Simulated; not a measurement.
Energy profile

The step: CH₄N₂O ([NH2][C]([NH2])[O]) + HF → CH₄N₂O ([NH][C]([NH2])[OH]) + HF; bonds formed: H1–F7, O5–H6; bonds broken: H1–N2, H6–F7 (atoms numbered as in the saddle structure below).

```tsv
atom	x (Å)	y (Å)	z (Å)
H1	0.9566	-1.3391	0.5357
N2	1.0155	-0.2179	0.0112
C3	-0.1994	0.2347	-0.0688
N4	-0.5589	1.4383	-0.5498
O5	-1.1861	-0.5003	0.3623
H6	-0.7503	-1.3629	0.7186
F7	0.3876	-2.2440	1.0100
H8	1.7734	0.3623	-0.3050
H9	0.1002	2.0072	-1.0457
H10	-1.5387	1.6218	-0.6685
```

Electronic energies by CCSD(T) at an estimated basis limit (MP2 extrapolated from triple and quadruple zeta, plus CCSD(T) − MP2 in triple zeta), on PBE0-D4/def2-TZVP structures; CH5FN2O, closed shell; no counterpoise correction. Basis: def2-TZVPP and def2-QZVPP; cores frozen in the correlated methods. Extrapolation: Hartree–Fock as exp(−7.88 √X), correlation as X^−2.97.

Task: Give the profile in kcal/mol, counted from the separated reactants. (Judge from chemistry; the value comes from the calculation.)

Result: The calculation gives:
| point | kcal/mol |
| --- | --- |
| separated: CH4N2O (linked as [NH2][C]([NH2])[O]; H1, N2, C3, N4, O5, H8, H9, H10; singlet) + HF (H6, F7; singlet) | 0.00 |
| start structure | -13.74 |
| saddle | 1.30 |
| end structure | -1.25 |
| separated: HF (H1, F7; singlet) + CH4N2O (linked as [NH][C]([NH2])[OH]; N2, C3, N4, O5, H6, H8, H9, H10; singlet) | 14.63 |

No T1 diagnostic of these runs exceeds 0.014.

For scale, one of the runs: CCSD(T)/def2-TZVPP, 225 basis functions (an equivalent command: `dft run in.yaml --threads 4`). Time: 2.2 min of wall clock on 4 CPU threads; the host was shared. Peak host memory: 4.1 GiB.
